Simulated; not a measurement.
in.yaml

```yaml
crystal:
  periodic: [false, false, false]
  atoms:
    - {symbol: B, position_ang: [0.028762, 0.050179, 1.315346]}
    - {symbol: P, position_ang: [-0.026262, -0.062559, -0.557827]}
    - {symbol: H, position_ang: [-0.342109, 1.049875, 1.859223]}
    - {symbol: H, position_ang: [0.329247, -0.899526, 1.976629]}
    - {symbol: H, position_ang: [0.511406, 1.233857, -0.802151]}
basis:
  gaussian: {orbitals: cc-pVDZ}
total_charge: 1
magnetization: {spin_polarized: false}
hamiltonian: {xc: {name: PBE}}
correlation: {method: ccsdt_q, electrons: outside_noble_gas, diis_vectors: 12}
accuracy: high
output: {forces: true}
```

```sh
$ dft run in.yaml --threads 1 --pin off --events-out ev --progress --plain --max-ram 2393MiB
```

Log:

```
1042 factors; integrals over basis functions are off by at most 3.5e-9 eV
mean field evaluation 1: about -9992.3842 eV, gradient 3.2e1 eV
mean field evaluation 2: about -9992.3778 eV, gradient 3.2e1 eV
mean field evaluation 4: about -9995.4331 eV, gradient 1.6e1 eV
mean field evaluation 8: about -9996.7146 eV, gradient 1.4e-1 eV
mean field evaluation 16: about -9996.7139 eV, gradient 1.4e-5 eV
mean field -9996.71389027 eV, -367.3724594512 hartree, gradient 1.7e-8 eV, S^2 0.000000; 0 other end points of the search recorded, 0 dependent functions left out; unrestricted orbitals would lower it
mean field evaluation 32: about -9981.0073 eV, gradient 1.3e-1 eV
unrestricted determinant -9981.05868574 eV, -366.7971412965 hartree, S^2 0.5923
6 core orbitals not correlated: weight in the atoms' cores, before any rotation towards them, 1.000 or more for the frozen orbitals, at most 0.000 for the correlated occupied ones
reference -9980.03452028 eV, -366.7595039099 hartree; 5, 5 occupied and 36, 36 virtual orbitals, 1042 factors
Error: with the densities for the forces the run needs 2.49 GiB of memory, and 2.33 GiB are given
refused for memory
```

The run gave no result to rely on (out of memory).

Ran on 1 thread of Intel Xeon Platinum 8488C, shared host: 11 s wall, 0.55 GiB peak host memory.
